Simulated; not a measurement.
# C₂H₅NOS: two torsions

How does the energy of C₂H₅NOS, SMILES CN=C(O)S change over two coordinates at once? A grid of runs gives the map.

Program: an electronic-structure code. Level of theory: RKS BHLYP-D4/def2-SVP. These are calculated values, not measurements.

## Step 1: Starting geometry

SMILES `CN=C(O)S`, 10 atoms, charge 0, spin multiplicity 1.

Atoms are counted from 1 here; the program's logs count them from 0.

Bond lengths: C1–N2 1.438 Å, C1–H6 1.117 Å, C1–H7 1.108 Å, C1–H8 1.117 Å, N2–C3 1.274 Å, C3–O4 1.352 Å, C3–S5 1.795 Å, O4–H9 0.983 Å, S5–H10 1.363 Å. Angles: N2–C1–H6 112.5°, N2–C1–H7 110.1°, N2–C1–H8 112.6°, H6–C1–H7 107.0°, H6–C1–H8 107.3°, H7–C1–H8 107.0°, C1–N2–C3 122.5°, N2–C3–O4 121.4°, N2–C3–S5 130.4°, O4–C3–S5 108.2°, C3–O4–H9 104.2°, C3–S5–H10 94.4°.

Coordinates:

```xyz
10

C     0.5863    0.3011    1.1915
N    -0.1167   -0.6842    0.4146
C    -0.4841   -0.4741   -0.7869
O    -1.1457   -1.4170   -1.4955
S    -0.2811    0.9728   -1.8304
H     1.5773    0.5660    0.7496
H     0.7795   -0.0853    2.2121
H     0.0094    1.2510    1.3050
H    -1.2276   -2.1729   -0.8732
H     0.3858    1.6915   -0.8841
```

This geometry comes from a loose relaxation at PBE in a small basis, which is not shown.

## Step 2: Geometry optimisation

Contents of input.yaml:

```yaml
crystal:
  periodic: [false, false, false]
  atoms:
    - { symbol: C, position_ang: [0.586265, 0.301145, 1.191518] }
    - { symbol: "N", position_ang: [-0.116747, -0.684189, 0.414647] }
    - { symbol: C, position_ang: [-0.484065, -0.474101, -0.786898] }
    - { symbol: O, position_ang: [-1.145685, -1.416951, -1.495511] }
    - { symbol: S, position_ang: [-0.281121, 0.972846, -1.830399] }
    - { symbol: H, position_ang: [1.57733, 0.56597, 0.749648] }
    - { symbol: H, position_ang: [0.779471, -0.085304, 2.212081] }
    - { symbol: H, position_ang: [0.009355, 1.251042, 1.304968] }
    - { symbol: H, position_ang: [-1.227575, -2.172912, -0.873156] }
    - { symbol: H, position_ang: [0.385774, 1.691455, -0.884099] }
basis:
  gaussian: { orbitals: def2-SVP }
hamiltonian:
  xc: { name: BHLYP }
  dispersion: d4
output:
  forces: true
relax:
  f_tol: 0.003
  max_steps: 120
```

Command:

```console
dft run input.yaml --threads 1 --pin off --max-ram 2560MiB --backend cpu --events-out ev --progress --plain --runs-dir out
```

Standard output (excerpt; [...] marks lines left out):

```text
Warning: RAYON_NUM_THREADS=1 ignored (pool sized by the plan → 1); use --threads N
[...]
Functional definition: BHLYP
[...]
1086 factors; integrals over basis functions are off by at most 3.2e-4 eV
[...]
mean field -16516.30227387 eV, -606.9629134131 hartree, gradient 3.0e-5 eV, S^2 0.000000; 0 other end points of the search recorded, 0 dependent functions left out
[...]
reference -16516.30241624 eV, -606.9629186451 hartree; 24, 24 occupied and 75, 75 virtual orbitals, 1086 factors
relax step   1: F+E_penalty+E_count = -16516.54439450 eV  Δ(F+E_penalty+E_count) = +0.000e0 eV  max|allowed force component| = 1.649e0 eV/Å  Δτ_max = 0.0000 Å  (29 SCF iters, accepted)
[...]
relax step   3: F+E_penalty+E_count = -16516.62778047 eV  Δ(F+E_penalty+E_count) = -6.841e-3 eV  max|allowed force component| = 1.058e-1 eV/Å  Δτ_max = 0.0182 Å  (35 SCF iters, accepted)
[...]
relax step   5: F+E_penalty+E_count = -16516.62826100 eV  Δ(F+E_penalty+E_count) = -1.975e-4 eV  max|allowed force component| = 1.009e-1 eV/Å  Δτ_max = 0.0143 Å  (35 SCF iters, accepted)
[...]
relax step   7: F+E_penalty+E_count = -16516.62867822 eV  Δ(F+E_penalty+E_count) = -1.126e-5 eV  max|allowed force component| = 5.330e-3 eV/Å  Δτ_max = 0.0021 Å  (22 SCF iters, accepted)
[...]
relax step   9: F+E_penalty+E_count = -16516.62869104 eV  Δ(F+E_penalty+E_count) = -3.617e-6 eV  max|allowed force component| = 2.755e-3 eV/Å  Δτ_max = 0.0035 Å  (24 SCF iters, accepted)
[...]
relax step  11: F+E_penalty+E_count = -16516.62869813 eV  Δ(F+E_penalty+E_count) = -3.222e-6 eV  max|allowed force component| = 2.462e-3 eV/Å  Δτ_max = 0.0036 Å  (25 SCF iters, accepted)
1086 factors; integrals over basis functions are off by at most 2.9e-4 eV
[...]
mean field -16516.38483327 eV, -606.9659474150 hartree, gradient 2.5e-5 eV, S^2 0.000000; 1 other end points of the search recorded, 0 dependent functions left out
[...]
reference -16516.38497520 eV, -606.9659526309 hartree; 24, 24 occupied and 75, 75 virtual orbitals, 1086 factors
Total energy: -16516.62884006 eV, -606.9749144991 hartree
Atom 0 at     0.582051     0.302795     1.188283 Å, force     0.002462     0.001712     0.000849 eV/Å
Atom 1 at    -0.119196    -0.670394     0.408277 Å, force    -0.001492    -0.000865    -0.000344 eV/Å
Atom 2 at    -0.476931    -0.471311    -0.771525 Å, force     0.001002     0.001264     0.000762 eV/Å
Atom 3 at    -1.129922    -1.402981    -1.466092 Å, force    -0.000856    -0.000095    -0.000523 eV/Å
Atom 4 at    -0.266670     0.951445    -1.811535 Å, force     0.000004    -0.000451    -0.000766 eV/Å
Atom 5 at     1.549268     0.573924     0.743638 Å, force    -0.001346    -0.000450     0.000392 eV/Å
Atom 6 at     0.783126    -0.097952     2.183050 Å, force    -0.000665     0.000121    -0.001156 eV/Å
Atom 7 at     0.003000     1.227065     1.319032 Å, force     0.000476    -0.000803    -0.000027 eV/Å
Atom 8 at    -1.229341    -2.156723    -0.878943 Å, force     0.000733    -0.000176     0.000231 eV/Å
Atom 9 at     0.387614     1.693134    -0.911384 Å, force    -0.000319    -0.000258     0.000581 eV/Å
Dipole moment:     0.154509     0.154584     0.238665 e Å
```

It took 40 s on 1 thread of AMD EPYC 7R13 (Zen 3), shared host; peak memory 0.24 GiB.

Relaxation path:

```
step  energy from step 1 (eV)  largest force component (eV/Å)
   1                   0.0000                          1.6487
   2                  -0.0765                          0.4120
   3                  -0.0834                          0.1058
   4                  -0.0837                          0.0885
   5                  -0.0839                          0.1009
   6                  -0.0843                          0.0098
   7                  -0.0843                          0.0053
   8                  -0.0843                          0.0032
   9                  -0.0843                          0.0028
  10                  -0.0843                          0.0027
  11                  -0.0843                          0.0025
```

Bonds that changed most:

```
  bond  before (Å)  after (Å)  change (Å)
S5–H10       1.363      1.337      -0.025
 N2–C3       1.274      1.249      -0.025
 O4–H9       0.983      0.961      -0.022
 C3–S5       1.795      1.775      -0.021
 C3–O4       1.352      1.333      -0.019
 C1–H8       1.117      1.098      -0.019
 C1–H6       1.117      1.099      -0.018
 C1–H7       1.108      1.091      -0.017
```

## Step 3: The grid

First coordinate, dihedral N2–C3–S5–H10: 12 values from −180 to 150 °, periodic. Second coordinate, dihedral C1–N2–C3–O4: 12 values from −180 to 150 °, periodic.

Nothing else is relaxed (all other coordinates rigid). Energies count from the relaxed molecule at the same level. Points are written as (first, second).

Of the runs on the grid, 3 are shown in the steps below; the others differ only in the two coordinates.

## Step 4: Point (−180°, 60°)

Contents of input.yaml:

```yaml
crystal:
  periodic: [false, false, false]
  atoms:
    - { symbol: C, position_ang: [0.582051, 0.302795, 1.188283] }
    - { symbol: "N", position_ang: [-0.119196, -0.670394, 0.408277] }
    - { symbol: C, position_ang: [-0.476931, -0.471311, -0.771525] }
    - { symbol: O, position_ang: [0.409114, -0.200294, -1.729808] }
    - { symbol: S, position_ang: [-2.09618, -0.479065, -1.498186] }
    - { symbol: H, position_ang: [1.549268, 0.573924, 0.743638] }
    - { symbol: H, position_ang: [0.783126, -0.097952, 2.18305] }
    - { symbol: H, position_ang: [0.003, 1.227065, 1.319032] }
    - { symbol: H, position_ang: [1.272134, -0.204363, -1.307984] }
    - { symbol: H, position_ang: [-1.697383, -0.196661, -2.743044] }
basis:
  gaussian: { orbitals: def2-SVP }
hamiltonian:
  xc: { name: BHLYP }
  dispersion: d4
output:
  forces: true
```

Command:

```console
dft run input.yaml --threads 1 --pin off --max-ram 2560MiB --backend cpu --events-out ev --progress --plain --runs-dir out
```

Standard output (excerpt; [...] marks lines left out):

```text
Warning: RAYON_NUM_THREADS=1 ignored (pool sized by the plan → 1); use --threads N
[...]
[... 1 set-up line as earlier in the session ...]
[...]
985 factors; integrals over basis functions are off by at most 1.3e-3 eV
[...]
mean field -16515.28215333 eV, -606.9254246745 hartree, gradient 6.0e-5 eV, S^2 0.000000; 0 other end points of the search recorded, 0 dependent functions left out
[...]
reference -16515.28230357 eV, -606.9254301957 hartree; 24, 24 occupied and 75, 75 virtual orbitals, 985 factors
Total energy: -16515.51404818 eV, -606.9339466533 hartree
Atom 0 at     0.582051     0.302795     1.188283 Å, force     0.859466    -0.612632     0.012170 eV/Å
Atom 1 at    -0.119196    -0.670394     0.408277 Å, force    -2.685186     0.729994     0.389292 eV/Å
Atom 2 at    -0.476931    -0.471311    -0.771525 Å, force     1.198824    -0.432771    -0.182798 eV/Å
Atom 3 at     0.409114    -0.200294    -1.729808 Å, force     0.449688     0.704568    -0.723306 eV/Å
Atom 4 at    -2.096180    -0.479065    -1.498186 Å, force    -0.163515    -0.398675     0.668352 eV/Å
Atom 5 at     1.549268     0.573924     0.743638 Å, force     0.232316     0.274111     0.151102 eV/Å
Atom 6 at     0.783126    -0.097952     2.183050 Å, force     0.071404     0.036722     0.012843 eV/Å
Atom 7 at     0.003000     1.227065     1.319032 Å, force    -0.077125    -0.166930    -0.088737 eV/Å
Atom 8 at     1.272134    -0.204363    -1.307984 Å, force     0.001127    -0.025230    -0.208033 eV/Å
Atom 9 at    -1.697383    -0.196661    -2.743044 Å, force     0.113002    -0.109158    -0.030885 eV/Å
Dipole moment:     0.331702     0.278062    -0.214595 e Å
```

Run time: 3.4 s. Hardware: 1 thread of AMD EPYC 7R13 (Zen 3), shared host; peak memory 0.22 GiB.

That is 108 kJ/mol from the zero.

## Step 5: The run at (−180°, −180°)

Contents of input.yaml:

```yaml
crystal:
  periodic: [false, false, false]
  atoms:
    - { symbol: C, position_ang: [0.582051, 0.302795, 1.188283] }
    - { symbol: "N", position_ang: [-0.119196, -0.670394, 0.408277] }
    - { symbol: C, position_ang: [-0.476931, -0.471311, -0.771525] }
    - { symbol: O, position_ang: [-1.129026, -1.403359, -1.466427] }
    - { symbol: S, position_ang: [-0.267735, 0.951894, -1.811137] }
    - { symbol: H, position_ang: [1.549268, 0.573924, 0.743638] }
    - { symbol: H, position_ang: [0.783126, -0.097952, 2.18305] }
    - { symbol: H, position_ang: [0.003, 1.227065, 1.319032] }
    - { symbol: H, position_ang: [-1.227886, -2.157337, -0.879488] }
    - { symbol: H, position_ang: [-0.883542, 0.440258, -2.882338] }
basis:
  gaussian: { orbitals: def2-SVP }
hamiltonian:
  xc: { name: BHLYP }
  dispersion: d4
output:
  forces: true
```

Command:

```console
dft run input.yaml --threads 1 --pin off --max-ram 2560MiB --backend cpu --events-out ev --progress --plain --runs-dir out
```

Standard output (excerpt; [...] marks lines left out):

```text
Warning: RAYON_NUM_THREADS=1 ignored (pool sized by the plan → 1); use --threads N
[...]
[... 1 set-up line as earlier in the session ...]
[...]
987 factors; integrals over basis functions are off by at most 1.3e-3 eV
[...]
mean field -16516.39518308 eV, -606.9663277635 hartree, gradient 3.8e-5 eV, S^2 0.000000; 0 other end points of the search recorded, 0 dependent functions left out
[...]
reference -16516.39533675 eV, -606.9663334107 hartree; 24, 24 occupied and 75, 75 virtual orbitals, 987 factors
Total energy: -16516.63437302 eV, -606.9751178316 hartree
Atom 0 at     0.582051     0.302795     1.188283 Å, force     0.068110     0.177602    -0.019452 eV/Å
Atom 1 at    -0.119196    -0.670394     0.408277 Å, force    -0.057094     0.110080    -0.278468 eV/Å
Atom 2 at    -0.476931    -0.471311    -0.771525 Å, force    -0.145505    -0.140702    -0.228241 eV/Å
Atom 3 at    -1.129026    -1.403359    -1.466427 Å, force    -0.166869    -0.478127     0.095362 eV/Å
Atom 4 at    -0.267735     0.951894    -1.811137 Å, force     0.363849     0.503040     0.403843 eV/Å
Atom 5 at     1.549268     0.573924     0.743638 Å, force    -0.043638     0.016579    -0.021662 eV/Å
Atom 6 at     0.783126    -0.097952     2.183050 Å, force    -0.006322    -0.015072     0.001893 eV/Å
Atom 7 at     0.003000     1.227065     1.319032 Å, force     0.020965    -0.009352    -0.044679 eV/Å
Atom 8 at    -1.227886    -2.157337    -0.879488 Å, force    -0.016997    -0.050573     0.007126 eV/Å
Atom 9 at    -0.883542     0.440258    -2.882338 Å, force    -0.016499    -0.113475     0.084279 eV/Å
Dipole moment:    -0.036356    -0.026651    -0.066201 e Å
```

Wall time 3.2 s (1 thread of AMD EPYC 7R13 (Zen 3), shared host); peak memory 0.21 GiB.

That is −0.5 kJ/mol from the zero.

## Step 6: Grid point (150°, −180°)

Edit input.yaml of step 5 so:

```diff
@@ -12,3 +12,3 @@
     - { symbol: H, position_ang: [-1.227886, -2.157337, -0.879488] }
-    - { symbol: H, position_ang: [-0.883542, 0.440258, -2.882338] }
+    - { symbol: H, position_ang: [-0.219426, 0.280855, -2.96692] }
 basis:
```

Command:

```console
dft run input.yaml --threads 1 --pin off --max-ram 2560MiB --backend cpu --events-out ev --progress --plain --runs-dir out
```

Standard output (excerpt; [...] marks lines left out):

```text
Warning: RAYON_NUM_THREADS=1 ignored (pool sized by the plan → 1); use --threads N
[...]
[... 1 set-up line as earlier in the session ...]
[...]
985 factors; integrals over basis functions are off by at most 1.3e-3 eV
[...]
mean field -16516.34302599 eV, -606.9644110257 hartree, gradient 4.3e-5 eV, S^2 0.000000; 0 other end points of the search recorded, 0 dependent functions left out
[...]
reference -16516.34317758 eV, -606.9644165965 hartree; 24, 24 occupied and 75, 75 virtual orbitals, 985 factors
Total energy: -16516.58241756 eV, -606.9732085036 hartree
Atom 0 at     0.582051     0.302795     1.188283 Å, force     0.123516     0.194538     0.011458 eV/Å
Atom 1 at    -0.119196    -0.670394     0.408277 Å, force    -0.261588     0.185566    -0.221881 eV/Å
Atom 2 at    -0.476931    -0.471311    -0.771525 Å, force     0.020252    -0.301553    -0.245296 eV/Å
Atom 3 at    -1.129026    -1.403359    -1.466427 Å, force    -0.117144    -0.465534     0.099378 eV/Å
Atom 4 at    -0.267735     0.951894    -1.811137 Å, force     0.428718     0.628649     0.375076 eV/Å
Atom 5 at     1.549268     0.573924     0.743638 Å, force    -0.069624     0.026179    -0.055950 eV/Å
Atom 6 at     0.783126    -0.097952     2.183050 Å, force    -0.023283    -0.020780     0.005121 eV/Å
Atom 7 at     0.003000     1.227065     1.319032 Å, force     0.049540    -0.043069    -0.016531 eV/Å
Atom 8 at    -1.227886    -2.157337    -0.879488 Å, force     0.009591    -0.071454    -0.004474 eV/Å
Atom 9 at    -0.219426     0.280855    -2.966920 Å, force    -0.159977    -0.132543     0.053099 eV/Å
Dipole moment:     0.074527    -0.057581    -0.060601 e Å
```

Wall time 3.4 s (1 thread of AMD EPYC 7R13 (Zen 3), shared host); peak memory 0.21 GiB.

Energy on the map's scale: 4.5 kJ/mol.

## Step 7: All points together

144 points were computed. Energies in kJ/mol, from the relaxed molecule at the same level:

| dihedral C1–N2–C3–O4 (°) ↓, dihedral N2–C3–S5–H10 (°) → | −180 | −150 | −120 | −90 | −60 | −30 | 0 | 30 | 60 | 90 | 120 | 150 |
| --- | --- | --- | --- | --- | --- | --- | --- | --- | --- | --- | --- | --- |
| 150 | 25 | 32 | 45 | 51 | 43 | 28 | 24 | 33 | 45 | 49 | 40 | 28 |
| 120 | 84 | 95 | 112 | 117 | 105 | 86 | 81 | 93 | 112 | 117 | 103 | 87 |
| 90 | 127 | 136 | 158 | 170 | 157 | 133 | 122 | 134 | 158 | 172 | 160 | 137 |
| 60 | 108 | 109 | 127 | 144 | 137 | 115 | 101 | 109 | 131 | 148 | 143 | 123 |
| 30 | 60 | 60 | 72 | 84 | 80 | 63 | 52 | 58 | 75 | 87 | 84 | 71 |
| 0 | 37 | 41 | 51 | 58 | 51 | 36 | 28 | 36 | 51 | 58 | 51 | 41 |
| −30 | 60 | 71 | 84 | 87 | 75 | 58 | 52 | 63 | 80 | 84 | 72 | 60 |
| −60 | 108 | 123 | 143 | 148 | 131 | 109 | 101 | 115 | 137 | 144 | 127 | 109 |
| −90 | 127 | 137 | 160 | 172 | 158 | 134 | 122 | 133 | 157 | 170 | 158 | 136 |
| −120 | 84 | 87 | 103 | 117 | 112 | 93 | 81 | 86 | 105 | 117 | 112 | 96 |
| −150 | 25 | 28 | 40 | 49 | 45 | 33 | 24 | 28 | 43 | 51 | 45 | 32 |
| −180 | −1 | 4 | 16 | 24 | 18 | 5 | 0 | 5 | 18 | 24 | 16 | 4 |

The largest force on an atom (eV/Å) at each point:

| dihedral C1–N2–C3–O4 (°) ↓, dihedral N2–C3–S5–H10 (°) → | −180 | −150 | −120 | −90 | −60 | −30 | 0 | 30 | 60 | 90 | 120 | 150 |
| --- | --- | --- | --- | --- | --- | --- | --- | --- | --- | --- | --- | --- |
| 150 | 1.28 | 1.54 | 1.65 | 1.52 | 1.30 | 1.20 | 1.27 | 1.43 | 1.48 | 1.33 | 1.13 | 1.10 |
| 120 | 1.60 | 1.89 | 2.13 | 2.09 | 1.83 | 1.63 | 1.63 | 1.80 | 2.02 | 2.03 | 1.78 | 1.56 |
| 90 | 1.25 | 1.50 | 1.65 | 1.94 | 1.76 | 1.27 | 1.00 | 1.20 | 1.41 | 1.79 | 1.61 | 1.16 |
| 60 | 2.81 | 3.03 | 3.19 | 3.11 | 2.84 | 2.66 | 2.68 | 2.82 | 3.00 | 3.04 | 2.87 | 2.74 |
| 30 | 2.60 | 2.65 | 2.73 | 2.73 | 2.63 | 2.53 | 2.52 | 2.56 | 2.63 | 2.70 | 2.69 | 2.62 |
| 0 | 1.91 | 1.88 | 1.82 | 1.77 | 1.77 | 1.80 | 1.82 | 1.80 | 1.77 | 1.77 | 1.82 | 1.88 |
| −30 | 2.60 | 2.62 | 2.69 | 2.70 | 2.64 | 2.57 | 2.52 | 2.53 | 2.63 | 2.73 | 2.73 | 2.65 |
| −60 | 2.81 | 2.73 | 2.87 | 3.04 | 2.99 | 2.82 | 2.68 | 2.65 | 2.83 | 3.10 | 3.18 | 3.03 |
| −90 | 1.25 | 1.16 | 1.61 | 1.79 | 1.41 | 1.20 | 1.00 | 1.26 | 1.76 | 1.94 | 1.65 | 1.50 |
| −120 | 1.60 | 1.56 | 1.78 | 2.03 | 2.02 | 1.80 | 1.63 | 1.63 | 1.83 | 2.09 | 2.14 | 1.89 |
| −150 | 1.28 | 1.10 | 1.13 | 1.33 | 1.48 | 1.43 | 1.27 | 1.20 | 1.30 | 1.52 | 1.65 | 1.53 |
| −180 | 0.74 | 0.85 | 1.04 | 1.03 | 0.64 | 0.23 | 0.00 | 0.22 | 0.64 | 1.02 | 1.04 | 0.85 |

## Step 8: Outcome

| quantity | value |
| --- | --- |
| lowest point | (−180°, −180°), −0.5 kJ/mol |
| highest computed point | (−90°, −90°), 173 kJ/mol above the lowest |
| largest force on an atom (eV/Å) | 0.00 at (0°, −180°) to 3.19 at (−120°, 60°); 0.74 at the lowest point |
| time for the whole task | 9.1 min on 1 thread, shared host |

What this shows: The lowest computed point is at (−180°, −180°), −0.5 kJ/mol from the relaxed molecule at the same level. The highest computed point, (−90°, −90°), lies 173 kJ/mol above the lowest. Between some neighbouring points the energy changes steeply; a change of electronic state there was not ruled out.
